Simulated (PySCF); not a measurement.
C4H11N: calculation and literature

Numbering as in the mapped SMILES `[CH3:1][C:2]([CH3:3])([CH3:4])[NH2:5]`. Each H is labelled by its parent atom.

PySCF calculation with structure optimised with PBE0-D3(BJ)/def2-SVP and NMR shieldings at PBE0/pcSseg-1/GIAO; non-relativistic, gas phase, single conformer, rapidly exchanging positions averaged.

Reference values: measured (solution, not stated per compound (mostly CDCl3 or CCl4); Pretsch, Buehlmann, Badertscher, Structure Determination of Organic Compounds, 4th ed. (2009)).
```csv
atoms,quantity,reference,computed,"computed, scaled"
C2,δ 13C,47.2,46.3,44.3
C1/C3/C4,δ 13C,32.9,34.1,32.4
H(C1)/H(C3)/H(C4),δ 1H,1.15,1.07,1.23
```

Computed shifts are σ(ref) − σ with the named reference compound (TMS for H and C) calculated as an isolated molecule at the same level. The measured values may be among those fitted. Empirical linear scaling, fitted to shifts measured mostly in CDCl3 for H and C (δ vs TMS): 13C (scatter 2.0 ppm rms, 2.2 ppm with the 3 outliers that the fit left out); 1H (scatter 0.21 ppm rms). Occasional misses reach two or three times the rms, and more in compound classes unlike the fitted ones. Hydrogens on heteroatoms aren't scaled, only referred to computed TMS.

How far are the unscaled 13C shifts from the references?

## Answers

Mean signed difference +0.15 ppm, mean absolute 1.05 ppm over 2 comparisons; the largest is +1.2 ppm at C1/C3/C4 (methyl carbon).

Time and hardware: the PBE0/pcSseg-1 NMR shielding run behind this (16 atoms in its input) took 9.6 s on one thread (processor not recorded).
